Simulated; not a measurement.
Reaction: C2H3F (fluoroethene, SMILES C=CF) → C2H2F (SMILES C=[C]F, doublet) + H (doublet) (the C-H bond breaks)
Each species at its own B3LYP-D3(BJ)/def2-TZVP minimum.

Total energies in hartree. UHF or UKS for unpaired electrons; spin-orbit terms are left out. Cores are frozen in correlated methods. No relativity. Where a partner has so few electrons that a lower coupled-cluster level is exact, that level stands in. The UHF reference of C2H2F (C=[C]F, doublet) is spin-contaminated (<S^2> up to 0.18 over the pure value in the sets run).

| species | HF/cc-pVTZ | CCSD(T)/cc-pVTZ | HF/cc-pVQZ | CCSD(T)/cc-pVQZ | CCSD(T)/cc-pVDZ | CCSDT(Q)/cc-pVDZ |
|---|---|---|---|---|---|---|
| 1: C2H3F (fluoroethene, SMILES C=CF) | -176.95362 | -177.57071 | -176.96725 | -177.62568 | -177.38740 | -177.38921 |
| 2: C2H2F (SMILES C=[C]F, doublet) | -176.30673 | -176.88275 | -176.32016 | -176.93599 | -176.70669 | -176.70917 |
| 3: H (doublet) | -0.49981 | -0.49981 | -0.49995 | -0.49995 | -0.49928 | -0.49928 |

Problem. Work out the bond dissociation energy (enthalpy at 298 K, B3LYP-D3(BJ) rigid-rotor harmonic-oscillator terms) in kcal/mol: take Hartree-Fock from cc-pVQZ, extrapolate the CCSD(T) correlation energy as X^-3 (X = 3, 4), and add CCSDT(Q) - CCSD(T) in cc-pVDZ. The further terms named in the bracket sum to -0.01085 hartree. 1 hartree = 627.51 kcal/mol.

Solution. 
Species 1: correlation (64·(-0.65843) - 27·(-0.61709))/37 = -0.68860; step -0.00181; E1 = -176.96725 + (-0.68860) + (-0.00181) = -177.65766
Species 2: correlation (64·(-0.61583) - 27·(-0.57602))/37 = -0.64488; step -0.00248; E2 = -176.32016 + (-0.64488) + (-0.00248) = -176.96752
Species 3: correlation (64·(0.00000) - 27·(0.00000))/37 = 0.00000; step +0.00000; E3 = -0.49995 + (0.00000) + (+0.00000) = -0.49995
-1·E1 +1·E2 +1·E3 -0.01085 = 0.17934 hartree = 112.5 kcal/mol.
